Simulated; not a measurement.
Input (r2SCAN/def2-TZVPD):

Input:
```yaml
crystal:
  periodic: [false, false, false]
  atoms:
    - {symbol: Te, position_ang: [0.00000000, 0.00000000, 0.00000000]}
basis:
  gaussian:
    orbitals: def2-TZVPD
hamiltonian:
  xc: {name: r2SCAN}
total_charge: 1
magnetization: {spin_polarized: true, initial_magnetization: 3}
scf: {lower_state_search: full}
```

Output:

```
Functional definition: r2SCAN
integrals: 0.01 GiB planned
407 factors; their error is unknown
mean field: 0.16 GiB planned
mean field evaluation 1: about -7286.0266 eV, gradient 9.8e0 eV
mean field evaluation 2: about -7286.2039 eV, gradient 8.0e0 eV
mean field evaluation 4: about -7286.3335 eV, gradient 2.7e-2 eV
mean field evaluation 8: about -7286.3305 eV, gradient 3.2e-4 eV
mean field evaluation 16: about -7285.3959 eV, gradient 1.8e1 eV
mean field evaluation 32: about -7286.3305 eV, gradient 3.7e-2 eV
mean field -7286.33046781 eV, -267.7677058397 hartree, gradient 3.0e-5 eV, S^2 3.751246; 2 other end points of the search recorded, 0 dependent functions left out
reference -7286.33047944 eV, -267.7677062673 hartree; 13, 10 occupied and 46, 49 virtual orbitals, 407 factors
Total energy: -7286.33047944 eV, -267.7677062673 hartree
```
